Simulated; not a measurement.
Input file for the program: R-wB97X-V/def2-TZVPPD on H2S (SMILES S) with ghost functions, monomers drawn apart or pushed together. Files ending in .json are basis or fitting sets from the Basis Set Exchange.

Input:
```yaml
crystal:
  periodic: [false, false, false]
  atoms:
    - {symbol: S, position_ang: [0.15622602, -0.37545103, -0.31384901]}
    - {symbol: H, position_ang: [0.27778211, -1.63364362, 0.13843912]}
    - {symbol: H, position_ang: [-1.17203866, -0.37163864, -0.11926021]}
basis:
  gaussian:
    orbitals: def2-TZVPPD.json
    ghost_atoms:
      - {symbol: Ge, position_ang: [0.00330487, 0.12817356, 3.11927246]}
      - {symbol: H, position_ang: [-0.12449608, 0.27863666, 4.64563963]}
      - {symbol: H, position_ang: [-1.00365448, -0.92859936, 2.63977826]}
      - {symbol: H, position_ang: [1.42776237, -0.32306298, 2.77159047]}
      - {symbol: H, position_ang: [-0.30168767, 1.47351937, 2.44854501]}
hamiltonian:
  xc: {name: wB97X-V}
scf: {lower_state_search: off}
```

Program output:

```
WARN dft: RAYON_NUM_THREADS=2 ignored (pool sized by the plan → 2); use --threads N
Functional definition: wB97X-V
these checks for a lower state are left out or cut short: stability, starts, cluster_reference, orbital_swaps, neighbouring_geometries, increment
integrals: 0.17 GiB planned
1033 factors; their error is unknown
integrals: 0.20 GiB planned
275 factors; integrals over basis functions are off by at most 4.0e-5 eV
mean field: 1.19 GiB planned
mean field evaluation 1: about -10866.2953 eV, gradient 1.0e1 eV
mean field evaluation 2: about -10866.5989 eV, gradient 6.5e0 eV
mean field evaluation 4: about -10866.6788 eV, gradient 2.3e-1 eV
mean field evaluation 8: about -10866.6945 eV, gradient 1.3e-2 eV
mean field -10866.69448450 eV, -399.3436565952 hartree, gradient 3.7e-6 eV, S^2 0.000000; 0 other end points of the search recorded, 0 dependent functions left out
reference -10866.69448200 eV, -399.3436565033 hartree; 9, 9 occupied and 198, 198 virtual orbitals, 1033 factors
Total energy: -10866.69448200 eV, -399.3436565033 hartree
Checks for a lower state left out: stability, starts, cluster_reference, orbital_swaps, neighbouring_geometries, increment
```

Self-consistency was reached.

Cost: very roughly 7 core-seconds.
